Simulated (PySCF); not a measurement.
Match the calculated data to a structure.

All candidates are C5H6O.

* NMR, other nuclei: isotropic shieldings of nuclei other than C and H, by class: 38 (1 O) ppm [GIAO KT3/pcSseg-2]
* UV, strongest line: among the 10 lowest singlet transitions: S8 at 8.10 eV (153 nm, f = 0.529) [TDDFT wB97X-D/def2-SVPD]
* 1H NMR: chemical shifts (computed TMS as zero) by class: 7.42 (1 H), 7.27 (1 H), 6.35 (1 H), 2.14 (3 H) ppm [GIAO KT3/pcSseg-2]
* 13C NMR: chemical shifts (computed TMS as zero) by class: 139.4 (1 C), 136.2 (1 C), 120.4 (1 C), 110.1 (1 C), 12.6 (1 C) ppm [GIAO KT3/pcSseg-2]
* Polarisability: 59.7 au [wB97X-D/def2-SVPD]
* XPS: C1s 290.3, C1s 290.5, C1s 291.0, C1s 291.3, C1s 291.5, O1s 539.8 eV [ΔSCF SCAN, pcX-2 on the ionised atom, pcseg-1 elsewhere, spin-free X2C]
* Rotational structure: rotational constants A, B, C: 8.962, 3.385, 2.495 GHz [PBE0-D3(BJ)/def2-SVP]

Gas-phase values; electronic properties from PySCF, density fitting. Levels stand in brackets. Isolated species at its PBE0-D3(BJ)/def2-SVP geometry, gas phase. NMR classes are plain means over equivalent atoms (diastereotopic ones count apart unless rotation or inversion swaps them), as if these changed places fast.

**Question.** Which candidate is it?
A. `C#C/C=C/OC`
B. `O=C1C=CCC1`
C. `Cc1ccoc1`

**Answer.** C. It is `Cc1ccoc1`. Numbering: `[CH3:1][c:2]1[cH:3][cH:4][o:5][cH:6]1`. Its formula, C5H6O, gives 3 degrees of unsaturation: 1 ring and 2 π bonds in the structure found (Kekulé form). 5 carbons fall into 5 classes; from least to most shielded: aromatic CH next to a ring oxygen [C4] (139.4 ppm), aromatic CH next to a ring oxygen [C6] (136.2 ppm), substituted aromatic carbon [C2] (120.4 ppm), aromatic CH carbon [C3] (110.1 ppm), benzylic-type carbon [C1] (12.6 ppm). Hydrogen classes from least to most shielded: 1 H on an aromatic CH next to a ring oxygen, C4 (7.42 ppm), 1 H on an aromatic CH next to a ring oxygen, C6 (7.27 ppm), 1 H on an aromatic CH carbon, C3 (6.35 ppm), 3 H on a benzylic-type carbon, C1 (2.14 ppm). The other shieldings belong to: 38 ppm, furan-type oxygen [O5]. The core levels belong to: C1s 290.3 eV, aromatic CH carbon [C3]; C1s 290.5 eV, substituted aromatic carbon [C2]; C1s 291.0 eV, benzylic-type carbon [C1]; C1s 291.3 eV, aromatic CH next to a ring oxygen [C6]; C1s 291.5 eV, aromatic CH next to a ring oxygen [C4]; O1s 539.8 eV, furan-type oxygen [O5]. The optimised geometry has point group Cs and is an asymmetric top.

The others, at the same levels:
- `C#C/C=C/OC` fails: its computed 13C shifts are 159.7 (1 C), 80.6 (1 C), 77.3 (1 C), 73.7 (1 C), 55.7 (1 C) ppm, 1H shifts are 7.25 (1 H), 4.82 (1 H), 3.51 (3 H), 2.79 (1 H) ppm and strongest line among the 10 lowest singlet transitions is S1 at 5.56 eV (223 nm, f = 0.360) (against S8 at 8.10 eV).
- `O=C1C=CCC1` fails: its computed core binding energies are C1s 290.6, C1s 291.0, C1s 291.1, C1s 291.4, C1s 293.0, O1s 537.1 eV and rotational constant A is 7.466 GHz (against 8.962 GHz).

Each candidate is one conformer, not necessarily the lowest. The conformers computed, where there is a choice (atom-mapped SMILES and torsion angles):
- `[CH:1]#[C:2]/[CH:3]=[CH:4]/[O:5][CH3:6]`: C3–C4–O5–C6 0°

Timing: 8 timed runs behind this (inputs of 12 atoms) needed 29 to 99 s of wall time each (median 55 s), on one thread (processor not recorded). For example: TDDFT wB97X-D/def2-SVPD (2 runs), 36 to 61 s each; PBE0-D3(BJ)/def2-SVP geometry optimisation (2 runs), 29 to 86 s each; KT3/pcSseg-2 NMR shielding (2 runs), 54 to 99 s each. Each time covers all that its run computed.
